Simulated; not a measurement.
Input:

Input:
```yaml
crystal:
  periodic: [false, false, false]
  atoms:
    - {symbol: O, position_ang: [-0.12772971, -0.12310551, 1.32424015]}
    - {symbol: C, position_ang: [-0.00559836, -0.01303083, 0.05921981]}
    - {symbol: C, position_ang: [0.07681222, 1.30130937, -0.59224654]}
    - {symbol: C, position_ang: [0.05130217, -1.27018044, -0.69032725]}
    - {symbol: H, position_ang: [-0.25717763, 2.12014548, 0.04404421]}
    - {symbol: H, position_ang: [0.28337974, -2.11713039, -0.04931489]}
    - {symbol: H, position_ang: [-0.47151742, 1.29428595, -1.53586417]}
    - {symbol: H, position_ang: [1.13164237, 1.46417555, -0.85506132]}
    - {symbol: H, position_ang: [0.74230290, -1.18907807, -1.53062019]}
    - {symbol: H, position_ang: [-0.94637008, -1.42304853, -1.12830401]}
    - {symbol: H, position_ang: [-0.19551848, 0.72690564, 1.80132319]}
basis:
  gaussian:
    orbitals: def2-TZVPD
hamiltonian:
  xc: {name: B97M-V}
total_charge: 1
output: {forces: true}
```

**Question.** What final total energy does it print?

**Answer.** -193.53598 Eh (B97M-V/def2-TZVPD). The basis has 214 functions.
